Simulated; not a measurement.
2H WSe₂, treated with r²SCAN0 (PAW).

Numerical settings: plane-wave cutoff 520 eV, 9×9×2 k mesh (along the axes of the cell as run), Fermi–Dirac smearing 0.01 eV, no spin polarisation, scalar-relativistic PAW data made under PBE.

Cell (measured lattice):

```yaml
crystal:
  lattice:
    - [-1.64100, -2.84230, 0.00000]
    - [-1.64100, 2.84230, 0.00000]
    - [0.00000, 0.00000, -12.96000]
  atoms:
    - { symbol: W, position: [0.33333, 0.66667, 0.25000] }
    - { symbol: W, position: [0.66667, 0.33333, 0.75000] }
    - { symbol: Se, position: [0.33333, 0.66667, 0.87900] }
    - { symbol: Se, position: [0.66667, 0.33333, 0.37900] }
    - { symbol: Se, position: [0.66667, 0.33333, 0.12100] }
    - { symbol: Se, position: [0.33333, 0.66667, 0.62100] }
```

Question: Predict the band gap, smallest direct gap on the k points sampled and Γ–Γ gap.

Answer: 
- band gap = 2.16 eV
- smallest direct gap on the k points sampled = 2.70 eV
- Γ–Γ gap = 4.09 eV

Note: cell and atoms aren't relaxed at this level (largest force component 0.48 eV/Å, pressure -0.9 GPa).

Spin–orbit coupling is not included.

Computed values are for the static lattice.

The result took around 18 core-minutes (rough).
